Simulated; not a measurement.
Job for the program: R-B2PLYP/def2-TZVPP on C2H5NO (SMILES CC(N)=O).

Input:
```yaml
crystal:
  periodic: [false, false, false]
  atoms:
    - {symbol: C, position_ang: [-1.06440804, -0.30368689, -0.03163242]}
    - {symbol: C, position_ang: [0.22941356, 0.38387973, -0.41942457]}
    - {symbol: N, position_ang: [1.30268899, 0.11783711, 0.37746778]}
    - {symbol: O, position_ang: [0.30430350, 1.12511643, -1.37954183]}
    - {symbol: H, position_ang: [-1.40362334, -0.90289228, -0.87644830]}
    - {symbol: H, position_ang: [-0.97637466, -0.94154366, 0.84773016]}
    - {symbol: H, position_ang: [-1.81988288, 0.45971339, 0.15394885]}
    - {symbol: H, position_ang: [1.24585590, -0.49276749, 1.17123534]}
    - {symbol: H, position_ang: [2.18202697, 0.55434367, 0.15666501]}
basis:
  gaussian:
    orbitals: def2-TZVPP
hamiltonian:
  xc: {name: B2PLYP}
magnetization: {spin_polarized: false}
correlation: {electrons: outside_noble_gas}
scf: {lower_state_search: off}
```

**Question.** Predict the final total energy.

**Answer.** -209.1430 hartree.
